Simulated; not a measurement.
Job for the program: U-HF/def2-TZVPP on H3Si (SMILES [SiH3]), 2S+1 = 2.

Input:
```yaml
crystal:
  periodic: [false, false, false]
  atoms:
    - {symbol: Si, position_ang: [-0.00039066, 0.00003853, 0.08029000]}
    - {symbol: H, position_ang: [-0.57433968, 1.28815811, -0.37810824]}
    - {symbol: H, position_ang: [1.40562591, -0.14536868, -0.36778657]}
    - {symbol: H, position_ang: [-0.82581695, -1.14332879, -0.37816514]}
basis:
  gaussian:
    orbitals: def2-TZVPP
hamiltonian:
  xc: {name: HF}
magnetization: {spin_polarized: true, initial_magnetization: 1}
accuracy: high
relax: {f_tol: 0.0005, max_steps: 60}
output: {forces: true}
```

Program output:

```
WARN dft: RAYON_NUM_THREADS=2 ignored (pool sized by the plan → 2); use --threads N
Functional definition: HF
integrals: 0.07 GiB planned
1451 factors; integrals over basis functions are off by at most 2.1e-9 eV
mean field: 0.21 GiB planned
mean field evaluation 1: about -7907.8993 eV, gradient 7.3e0 eV
mean field evaluation 2: about -7907.8996 eV, gradient 7.3e0 eV
mean field evaluation 4: about -7908.6356 eV, gradient 6.7e-1 eV
mean field evaluation 8: about -7908.6458 eV, gradient 2.1e-3 eV
mean field -7908.64577762 eV, -290.6373716549 hartree, gradient 1.7e-8 eV, S^2 0.754986; 0 other end points of the search recorded, 0 dependent functions left out
the calculation of the forces begins
reference -7908.64577762 eV, -290.6373716549 hartree; 9, 8 occupied and 75, 76 virtual orbitals, 1451 factors
relax step   1: F+E_penalty+E_count = -7908.64577762 eV  Δ(F+E_penalty+E_count) = +0.000e0 eV  max|allowed force component| = 1.431e-1 eV/Å  Δτ_max = 0.0000 Å  (38 SCF iters, accepted)
these checks for a lower state are left out or cut short: starts, cluster_reference, orbital_swaps, neighbouring_geometries, increment
integrals: 0.07 GiB planned
1451 factors; integrals over basis functions are off by at most 2.1e-9 eV
mean field: 0.21 GiB planned
mean field evaluation 16: about -7908.6474 eV, gradient 1.9e-2 eV
mean field -7908.64735443 eV, -290.6374296016 hartree, gradient 1.7e-8 eV, S^2 0.754841; 0 other end points of the search recorded, 0 dependent functions left out
the calculation of the forces begins
reference -7908.64735443 eV, -290.6374296016 hartree; 9, 8 occupied and 75, 76 virtual orbitals, 1451 factors
relax step   2: F+E_penalty+E_count = -7908.64735443 eV  Δ(F+E_penalty+E_count) = -1.577e-3 eV  max|allowed force component| = 7.967e-2 eV/Å  Δτ_max = 0.0109 Å  (37 SCF iters, accepted)
these checks for a lower state are left out or cut short: starts, cluster_reference, orbital_swaps, neighbouring_geometries, increment
integrals: 0.07 GiB planned
1451 factors; integrals over basis functions are off by at most 2.1e-9 eV
mean field: 0.21 GiB planned
mean field evaluation 32: about -7908.6476 eV, gradient 1.6e-8 eV
mean field -7908.64763408 eV, -290.6374398787 hartree, gradient 1.6e-8 eV, S^2 0.754905; 0 other end points of the search recorded, 0 dependent functions left out
the calculation of the forces begins
reference -7908.64763408 eV, -290.6374398787 hartree; 9, 8 occupied and 75, 76 virtual orbitals, 1451 factors
relax step   3: F+E_penalty+E_count = -7908.64763408 eV  Δ(F+E_penalty+E_count) = -2.797e-4 eV  max|allowed force component| = 1.384e-2 eV/Å  Δτ_max = 0.0051 Å  (32 SCF iters, accepted)
these checks for a lower state are left out or cut short: starts, cluster_reference, orbital_swaps, neighbouring_geometries, increment
integrals: 0.07 GiB planned
1451 factors; integrals over basis functions are off by at most 2.1e-9 eV
mean field: 0.21 GiB planned
mean field -7908.64764225 eV, -290.6374401789 hartree, gradient 1.0e-8 eV, S^2 0.754916; 0 other end points of the search recorded, 0 dependent functions left out
the calculation of the forces begins
reference -7908.64764225 eV, -290.6374401789 hartree; 9, 8 occupied and 75, 76 virtual orbitals, 1451 factors
relax step   4: F+E_penalty+E_count = -7908.64764225 eV  Δ(F+E_penalty+E_count) = -8.170e-6 eV  max|allowed force component| = 8.325e-5 eV/Å  Δτ_max = 0.0008 Å  (30 SCF iters, accepted)
integrals: 0.07 GiB planned
1451 factors; integrals over basis functions are off by at most 2.1e-9 eV
mean field: 0.21 GiB planned
mean field -7908.64764225 eV, -290.6374401789 hartree, gradient 1.0e-8 eV, S^2 0.754916; 1 other end points of the search recorded, 0 dependent functions left out
the calculation of the forces begins
reference -7908.64764225 eV, -290.6374401789 hartree; 9, 8 occupied and 75, 76 virtual orbitals, 1451 factors
Total energy: -7908.64764225 eV, -290.6374401789 hartree
Atom 0 at    -0.000411     0.000041     0.084482 Å, force     0.000000    -0.000000    -0.000083 eV/Å
Atom 1 at    -0.570515     1.279621    -0.379483 Å, force     0.000024    -0.000053     0.000028 eV/Å
Atom 2 at     1.396332    -0.144407    -0.369230 Å, force    -0.000058     0.000006     0.000027 eV/Å
Atom 3 at    -0.820326    -1.135755    -0.379539 Å, force     0.000034     0.000047     0.000028 eV/Å
Dipole moment:    -0.000083     0.000008     0.017086 e Å
```

Self-consistency was reached.

Cost: roughly 14 core-seconds.
